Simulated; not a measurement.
`C#CC(C)(F)Cl` and `CC(F)(F)Cl` differ in one atom or group.

PBE0-D4/def2-TZVP geometries, multiplicity 1.

```csv
property,`C#CC(C)(F)Cl`
LUMO energy (B3LYP/def2-TZVPP) / eV,-0.69
HOMO energy (PBE0/def2-TZVPP) / eV,-8.43
HOMO–LUMO gap (ωB97M-V/def2-TZVPP) / eV,12.41
LUMO energy (PBE0/def2-TZVPP) / eV,-0.44
size of the dipole moment (PBE/def2-TZVPP) / D,2.13
LUMO energy (PBE/def2-TZVPP) / eV,-1.48
```

Question: What does the change do to each property? (An estimate is asked.)

Answer: the program gave:
```csv
property,`CC(F)(F)Cl`,shift
LUMO energy (B3LYP/def2-TZVPP) / eV,0.17,0.86
HOMO energy (PBE0/def2-TZVPP) / eV,-9.30,-0.87
HOMO–LUMO gap (ωB97M-V/def2-TZVPP) / eV,14.39,1.98
LUMO energy (PBE0/def2-TZVPP) / eV,0.50,0.94
size of the dipole moment (PBE/def2-TZVPP) / D,2.06,-0.07
LUMO energy (PBE/def2-TZVPP) / eV,-0.65,0.83
```

With PBE0 the HOMO falls by 0.87 eV and the LUMO rises by 0.94 eV, so the gap widens by about 1.81 eV. PBE moves the HOMO by -0.68 eV and ωB97M-V by -0.95 eV. Dipoles are sizes alone; their direction can turn.

B3LYP here is the variant with VWN-RPA as its local correlation; programs differ in this.

Positive LUMOs are unbound, so they and the gaps depend on the basis.

Wall times of runs on species here (8 to 10 atoms): PBE0-D4/def2-TZVPP single point (2 runs), 2.1 to 2.9 s each; B97M-V/def2-TZVPP single point, 5.5 s; PBE0-D4/def2-TZVP relaxation (2 runs), 14 to 34 s each; PBE0-D4/def2-TZVP vibrational analysis, 76 s. They ran on 4 threads of Arm Neoverse V1 or Intel Xeon Platinum 8175M. The hosts were shared with other jobs. The program was a development build.
